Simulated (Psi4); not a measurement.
# C3H5Cl (SMILES C/C=C/Cl): OMP2/cc-pVDZ (density fitting for correlation)

Aim: the vertical singlet–triplet gap of C3H5Cl at OMP2/cc-pVDZ (density fitting for correlation), from 2 runs. 

Program for the calculation: Psi4 1.11.

2 further runs of the same task are left out: 1 that didn't finish, 1 set aside as unsound or not needed.

## 1. The system as given

The species is C3H5Cl (9 atoms), meant as a singlet with charge 0. As SMILES, `C/C=C/Cl`. The coordinates come from a PBE0-D4/def2-TZVP relaxation.

Bond lengths: C1–C2 1.489 Å, C2–C3 1.323 Å, C3–Cl4 1.723 Å, C1–H5 1.094 Å, C1–H6 1.091 Å, C1–H7 1.094 Å, C2–H8 1.086 Å, C3–H9 1.083 Å. Some angles: C1–C2–C3 123.3°, C2–C3–Cl4 123.4°, C1–C2–H8 117.8°, C3–C2–H8 118.8°, C2–C1–H5 110.9°, C2–C1–H6 111.7°, C2–C1–H7 110.9°, C2–C3–H9 123.5°, Cl4–C3–H9 113.2°, H5–C1–H6 108.2°.

## 2. The energy at OMP2/cc-pVDZ (density fitting for correlation)

input.json reads:

```json
{
  "schema_name": "qcschema_input",
  "schema_version": 1,
  "molecule": {
    "schema_name": "qcschema_molecule",
    "schema_version": 2,
    "symbols": ["C", "C", "C", "Cl", "H", "H", "H", "H", "H"],
    "geometry": [0.32886904, 2.04415454, -0.91039446, 0.15034661, -0.74583711, -0.58806387, -0.51343859, -1.84102788, 1.55838155, -0.71975889, -5.06913364, 1.93354887, -0.9438804, 2.69592108, -2.40409068, -0.15210406, 3.04436768, 0.82794571, 2.24083724, 2.60033874, -1.46795815, 0.591352, -1.92736947, -2.20791821, -0.98224185, -0.80139505, 3.25851145],
    "molecular_charge": 0,
    "molecular_multiplicity": 1,
    "fix_symmetry": "c1"
  },
  "driver": "energy",
  "model": {
    "method": "omp2",
    "basis": "cc-pVDZ"
  },
  "keywords": {
    "puream": true,
    "e_convergence": 1e-09,
    "d_convergence": 1e-08,
    "scf_type": "pk",
    "num_frozen_docc": 8
  }
}
```

Started as:

```sh
$ psi4 --qcschema input.json -n 1 --memory 2200MB
```

stdout:

```text
[...]
  Running in c1 symmetry.
[...]
  Nuclear repulsion =  142.331544729731547
[...]
  Multiplicity = 1
[...]
  Nalpha       = 20
  Nbeta        = 20
[...]
    Number of basis functions: 85
[...]
   @RHF iter   1:  -575.91956093948158   -4.31208e-01   4.07195e-03 DIIS/ADIIS
[...]
   @RHF iter  12:  -576.00432145468380   -9.20863e-12   6.37994e-09 DIIS
[...]
    Orbital Energies [Eh]
    ---------------------
    Doubly Occupied:
       1A   -104.827067     2A    -11.291236     3A    -11.253528
       4A    -11.243109     5A    -10.554295     6A     -8.021962
       7A     -8.018485     8A     -8.018439     9A     -1.157066
      10A     -1.057242    11A     -0.924389    12A     -0.773800
      13A     -0.634345    14A     -0.622219    15A     -0.582143
      16A     -0.536575    17A     -0.513712    18A     -0.499474
      19A     -0.445368    20A     -0.353206
[...]
  @RHF Final Energy:  -576.00432145468380
   => Energetics <=
    Nuclear Repulsion Energy =            142.3315447297315472
    One-Electron Energy =               -1074.0164109259076213
    Two-Electron Energy =                 355.6805447414922128
    Total Energy =                       -576.0043214546838044
[...]
 Multipole Moments:
 ------------------------------------------------------------------------------------
     Multipole            Electronic (a.u.)      Nuclear  (a.u.)        Total (a.u.)
 ------------------------------------------------------------------------------------
 L = 1.  Multiply by 2.5417464519 to convert [e a0] to [Debye]
 Dipole X            :         -1.2810425            1.3744873            0.0934449
 Dipole Y            :         -9.1096956            9.9170871            0.8073915
 Dipole Z            :          3.4316189           -3.6673206           -0.2357017
 Magnitude           :                                                    0.8462673
[...]
	Warning: cc_lambda option is changed to TRUE
	For this residual convergence, default PCG convergence is:     1.00e-07
[...]
	DF-MP2 Total Energy (a.u.)         :  -576.55107725301684
[...]
	DF-MP2 Total Energy (a.u.)         :  -576.55642595556753
[...]
	DF-OMP2 Total Energy (a.u.)        :  -576.55642595557015
[...]
```

The result, in JSON:

```text
{
 "driver": "energy",
 "model": {
  "method": "omp2",
  "basis": "cc-pVDZ"
 },
 "success": true,
 "return_result": -576.5564259555701,
 "properties": {
  "calcinfo_nbasis": 85,
  "calcinfo_nmo": 85,
  "calcinfo_nalpha": 20,
  "calcinfo_nbeta": 20,
  "calcinfo_natom": 9,
  "nuclear_repulsion_energy": 142.33154472973155,
  "return_energy": -576.5564259555701,
  "scf_one_electron_energy": -1074.0164109259076,
  "scf_two_electron_energy": 355.6805447414922,
  "scf_dipole_moment": [0.09344485782271716, 0.807391511631387, -0.23570170642801047],
  "scf_total_energy": -576.0043214546838,
  "scf_iterations": 12,
  "mp2_singles_energy": 0.0,
  "mp2_doubles_energy": -0.5467557983330746,
  "mp2_correlation_energy": -0.546755798333038,
  "mp2_total_energy": -576.5510772530168
 }
}
```

It took 24 s on 1 thread of Intel Xeon Platinum 8259CL at 2.50GHz (Skylake/Cascade Lake), shared host; peak memory 0.37 GiB.

## 3. The triplet, same level

c3h5cl_ase.py reads:

```python
import numpy as np
from ase.calculators.psi4 import Psi4
from ase import Atoms

atoms = Atoms(['C', 'C', 'C', 'Cl', 'H', 'H', 'H', 'H', 'H'], positions=[
    [0.174030, 1.081720, -0.481760],
    [0.079560, -0.394680, -0.311190],
    [-0.271700, -0.974230, 0.824660],
    [-0.380880, -2.682470, 1.023190],
    [-0.499480, 1.426620, -1.272190],
    [-0.080490, 1.611010, 0.438130],
    [1.185800, 1.376040, -0.776810],
    [0.312930, -1.019920, -1.168380],
    [-0.519780, -0.424080, 1.724330],
])
calc = Psi4(atoms=atoms, method='omp2', basis='cc-pVDZ', memory='2200MB', num_threads=1, charge=0, multiplicity=3, label='psi4-calc', reference='uhf')
calc.psi4.set_options({'puream': True, 'e_convergence': 1e-09, 'd_convergence': 1e-08, 'scf_type': 'pk', 'num_frozen_docc': 8, 'maxiter': 100})
atoms.calc = calc

print(f'energy: {atoms.get_potential_energy():.6f} eV')
```

Started as:

```sh
$ python c3h5cl_ase.py
```

psi4-calc.dat:

```text
[...]
  Running in c1 symmetry.
[...]
  Nuclear repulsion =  142.331544706865827
[...]
  Multiplicity = 3
[...]
  Nalpha       = 21
  Nbeta        = 19
[...]
    Number of basis functions: 85
[...]
   @UHF iter   1:  -575.72910698713724   -2.40754e-01   4.65591e-03 DIIS/ADIIS
[...]
   @UHF iter  15:  -575.87692125968579   -4.54747e-12   8.50360e-09 DIIS
[...]
   @S^2 Observed:                2.025201624E+00
[...]
    Orbital Energies [Eh]
    ---------------------
    Alpha Occupied:
       1A   -104.835835     2A    -11.285596     3A    -11.238324
       4A    -11.235504     5A    -10.561978     6A     -8.028600
       7A     -8.027792     8A     -8.026057     9A     -1.185779
      10A     -1.077045    11A     -0.939352    12A     -0.798412
      13A     -0.641984    14A     -0.629559    15A     -0.624250
      16A     -0.550554    17A     -0.538893    18A     -0.510979
      19A     -0.450699    20A     -0.440647    21A     -0.236124
    Alpha Virtual:
      22A      0.177388    23A      0.205360    24A      0.225999
      25A      0.256470    26A      0.256842    27A      0.273547
[...]
  @UHF Final Energy:  -575.87692125968579
   => Energetics <=
    Nuclear Repulsion Energy =            142.3315447068658273
    One-Electron Energy =               -1073.8120899235420893
    Two-Electron Energy =                 355.6036239569905320
    Total Energy =                       -575.8769212596857869
  UHF NO Occupations:
  HONO-2 :   19  A 1.9951844
  HONO-1 :   20  A 1.0000000
[...]
 Multipole Moments:
 ------------------------------------------------------------------------------------
     Multipole            Electronic (a.u.)      Nuclear  (a.u.)        Total (a.u.)
 ------------------------------------------------------------------------------------
 L = 1.  Multiply by 2.5417464519 to convert [e a0] to [Debye]
 Dipole X            :         -1.3098228            1.3744873            0.0646646
 Dipole Y            :         -9.2121118            9.9170871            0.7049752
 Dipole Z            :          3.5191070           -3.6673207           -0.1482137
 Magnitude           :                                                    0.7232834
[...]
	Warning: cc_lambda option is changed to TRUE
	For this residual convergence, default PCG convergence is:     1.00e-07
[...]
	DF-SCS-MP2 Total Energy (a.u.)     :  -576.37243916356522
	DF-SOS-MP2 Total Energy (a.u.)     :  -576.36855076670554
[...]
	DF-SCS-OMP2 Total Energy (a.u.)    :  -576.37865942653536
	DF-SOS-OMP2 Total Energy (a.u.)    :  -576.33496924856070
	DF-SCS(N)-OMP2 Total Energy (a.u.) :  -576.09803911764118
[...]
	DF-OMP2 Total Energy (a.u.)        :  -576.38810407069946
[...]
```

The script printed:

```text
energy: -15684.319200 eV
```

It took 56 s on 1 thread of Intel Xeon Platinum 8259CL at 2.50GHz (Skylake/Cascade Lake), shared host; peak memory 0.41 GiB.

## 4. Results

Level: OMP2/cc-pVDZ (density fitting for correlation), 8 core orbitals frozen.

```
                                                           quantity          value
                                              singlet: total energy  -576.55643 Eh
                       singlet: HOMO energy (Hartree–Fock orbitals)       -9.61 eV
                       singlet: LUMO energy (Hartree–Fock orbitals)        4.39 eV
                     singlet: HOMO–LUMO gap (Hartree–Fock orbitals)       14.00 eV
               singlet: correlation energy (8 core orbitals frozen)     -552.1 mEh
                                              triplet: total energy  -576.38810 Eh
triplet: HOMO energy (Hartree–Fock orbitals) (highest over α and β)       -6.43 eV
 triplet: LUMO energy (Hartree–Fock orbitals) (lowest over α and β)        1.09 eV
               triplet: correlation energy (8 core orbitals frozen)     -511.2 mEh
                         triplet: ⟨S²⟩ of the reference determinant          2.025
                   vertical energy of the triplet above the singlet       4.580 eV
```

At this shape the triplet lies 4.58 eV (442 kJ/mol) above the singlet.
